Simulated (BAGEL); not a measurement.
# HF/6-31G(d) (density fitting with qzvpp-jkfit, spherical functions) run of C2H2ClF (fluorochloroethylene)

What is the vertical ionisation energy of C2H2ClF (fluorochloroethylene) at HF/6-31G* (density fitting with qzvpp-jkfit, spherical functions)? 

The calculation is run with BAGEL 1.2.2.

## Step 1: The system as given

C2H2ClF: 6 atoms, total charge 0, spin state singlet. SMILES: `C=C(F)Cl`. The shape is that of a PBE0-D4/def2-TZVP optimisation.

Bond lengths: C1–C2 1.318 Å, C2–F3 1.324 Å, C2–Cl4 1.709 Å, C1–H5 1.081 Å, C1–H6 1.079 Å. Angles: C1–C2–F3 122.7°, C1–C2–Cl4 125.5°, F3–C2–Cl4 111.8°, C2–C1–H5 119.5°, C2–C1–H6 120.5°, H5–C1–H6 120.1°.

## Step 2: The energy at HF/6-31G(d) (density fitting with qzvpp-jkfit, spherical functions)

Contents of job.json:

```json
{ "bagel" : [

{
  "title" : "molecule",
  "basis" : "6-31gs.json",
  "df_basis" : "qzvpp-jkfit",
  "angstrom" : true,
  "geometry" : [
    { "atom" : "C", "xyz" : [   -0.311700,    0.672400,    0.122900 ] },
    { "atom" : "C", "xyz" : [    0.305000,   -0.469200,   -0.106800 ] },
    { "atom" : "F", "xyz" : [    1.613300,   -0.550900,   -0.295000 ] },
    { "atom" : "Cl", "xyz" : [   -0.446400,   -2.001200,   -0.200600 ] },
    { "atom" : "H", "xyz" : [    0.261700,    1.588400,    0.162100 ] },
    { "atom" : "H", "xyz" : [   -1.379800,    0.696600,    0.271100 ] }
  ]
},
{ "title" : "hf" },
{ "title" : "print", "file" : "orbitals.molden", "orbitals" : true }

]}
```

The basis set 6-31G* is read from a file made from the Basis Set Exchange's data (not shown).

Started as:

```sh
$ BAGEL_NUM_THREADS=1 BAGEL job.json > job.out
```

Output:

```text
* using 1 threads per process

  ===============================================================
  ===============================================================

  *** Geometry ***

  { "atom" : "C", "xyz" : [     -0.589028,      1.270652,      0.232247 ] },
  { "atom" : "C", "xyz" : [      0.576366,     -0.886659,     -0.201823 ] },
  { "atom" : "F", "xyz" : [      3.048695,     -1.041050,     -0.557469 ] },
  { "atom" : "Cl", "xyz" : [     -0.843574,     -3.781720,     -0.379079 ] },
  { "atom" : "H", "xyz" : [      0.494541,      3.001641,      0.306325 ] },
  { "atom" : "H", "xyz" : [     -2.607444,      1.316383,      0.512305 ] },

  Number of auxiliary basis functions:      391

  Since a DF basis is specified, we compute 2- and 3-index integrals:
    o Being stored without compression. Storage requirement is 0.013 GB

  Number of basis functions:       64
  Number of electrons      :       40

    * METHOD: MOLECULE                             0.13

  *** RHF ***

  === Nuclear Repulsion ===
   150.1500934065

      * DIIS with orbital gradients will be used.

  === RHF iteration (6-31gs.json) ===
      0       -635.64941910          0.01957283           0.03
      1       -635.73841237          0.01210791           0.03
      2       -635.77359176          0.00184248           0.03
      3       -635.77536050          0.00047613           0.03
      4       -635.77549143          0.00016985           0.03
      5       -635.77551656          0.00004693           0.03
      6       -635.77551870          0.00001336           0.03
      7       -635.77551884          0.00000413           0.03
      8       -635.77551886          0.00000128           0.03
      9       -635.77551886          0.00000062           0.03
     10       -635.77551886          0.00000016           0.03
     11       -635.77551886          0.00000005           0.03
     12       -635.77551886          0.00000002           0.03
     13       -635.77551886          0.00000001           0.03
    * SCF iteration converged.

    * Permanent dipole moment:
           (    0.373159,    -0.478631,    -0.111890) a.u.

    * METHOD: HF                                   0.52

    * METHOD: PRINT                                0.01

  ===============================================================
```

Run time: 0.78 s. Hardware: 1 thread of Arm Neoverse V1, shared host; peak memory 0.081 GiB.

## Step 3: The doublet cation, same level

Contents of job.json:

```json
{ "bagel" : [

{
  "title" : "molecule",
  "basis" : "6-31gs.json",
  "df_basis" : "qzvpp-jkfit",
  "angstrom" : true,
  "geometry" : [
    { "atom" : "C", "xyz" : [      -0.311700,       0.672400,       0.122900 ] },
    { "atom" : "C", "xyz" : [       0.305000,      -0.469200,      -0.106800 ] },
    { "atom" : "F", "xyz" : [       1.613300,      -0.550900,      -0.295000 ] },
    { "atom" : "Cl", "xyz" : [      -0.446400,      -2.001200,      -0.200600 ] },
    { "atom" : "H", "xyz" : [       0.261700,       1.588400,       0.162100 ] },
    { "atom" : "H", "xyz" : [      -1.379800,       0.696600,       0.271100 ] }
  ]
},

{ "title" : "uhf", "charge" : 1, "nopen" : 1 },

{ "title" : "print", "file" : "orbitals.molden", "orbitals" : true }

]}
```

The basis set 6-31G* is read from a file made from the Basis Set Exchange's data (not shown).

Started as:

```sh
$ BAGEL_NUM_THREADS=1 BAGEL job.json > job.out
```

Output:

```text
* using 1 threads per process

  ===============================================================
  ===============================================================

  *** Geometry ***

  { "atom" : "C", "xyz" : [     -0.589028,      1.270652,      0.232247 ] },
  { "atom" : "C", "xyz" : [      0.576366,     -0.886659,     -0.201823 ] },
  { "atom" : "F", "xyz" : [      3.048695,     -1.041050,     -0.557469 ] },
  { "atom" : "Cl", "xyz" : [     -0.843574,     -3.781720,     -0.379079 ] },
  { "atom" : "H", "xyz" : [      0.494541,      3.001641,      0.306325 ] },
  { "atom" : "H", "xyz" : [     -2.607444,      1.316383,      0.512305 ] },

  Number of auxiliary basis functions:      391

  Since a DF basis is specified, we compute 2- and 3-index integrals:
    o Being stored without compression. Storage requirement is 0.013 GB

  Number of basis functions:       64
  Number of electrons      :       40

    * METHOD: MOLECULE                             0.13

  *** Open-shell HF ***

  === Nuclear Repulsion ===
   150.1500934065

      * DIIS with orbital gradients will be used.

  === UHF iteration (6-31gs.json) ===
      0       -635.27945150          0.04473258           0.06
      1       -635.37738581          0.03116577           0.06
      2       -635.41170850          0.02102441           0.06
      3       -635.43967968          0.00138657           0.06
      4       -635.44026591          0.00053376           0.06
      5       -635.44038916          0.00032112           0.06
      6       -635.44048625          0.00013249           0.06
      7       -635.44051730          0.00007077           0.06
      8       -635.44052706          0.00003016           0.06
      9       -635.44052912          0.00001234           0.06
     10       -635.44052934          0.00000630           0.06
     11       -635.44052939          0.00000328           0.06
     12       -635.44052941          0.00000178           0.06
     13       -635.44052941          0.00000089           0.06
     14       -635.44052941          0.00000039           0.06
     15       -635.44052941          0.00000021           0.06
     16       -635.44052941          0.00000014           0.06
     17       -635.44052941          0.00000007           0.06
     18       -635.44052941          0.00000004           0.06
     19       -635.44052941          0.00000003           0.06
     20       -635.44052941          0.00000001           0.06
     21       -635.44052941          0.00000001           0.06
    * SCF iteration converged.

    * S^2 (UHF) is 0.7565

    * Permanent dipole moment:
           (    0.808353,    -1.562912,    -0.309636) a.u.

    * METHOD: UHF                                  1.38

    * METHOD: PRINT                                0.01

  ===============================================================
```

Run time: 1.6 s. Hardware: 1 thread of Arm Neoverse V1, shared host; peak memory 0.081 GiB.

## Step 4: Summary of results

Level: HF/6-31G* (density fitting with qzvpp-jkfit, spherical functions).

| quantity | value |
| --- | --- |
| singlet C2H2ClF: total energy | -635.77552 Eh |
| singlet C2H2ClF: dipole moment | 1.57 D |
| singlet C2H2ClF: HOMO energy | -10.28 eV |
| singlet C2H2ClF: LUMO energy | 4.51 eV |
| singlet C2H2ClF: HOMO–LUMO gap | 14.80 eV |
| doublet cation: total energy | -635.44053 Eh |
| doublet cation: ⟨S²⟩ | 0.756 |
| vertical ionisation energy (to the doublet cation) | 9.116 eV |

**Reading.** The vertical ionisation energy comes to 9.12 eV (210 kcal/mol). −ε(HOMO) before ionisation, 10.28 eV, is 1.17 eV above this ionisation energy.
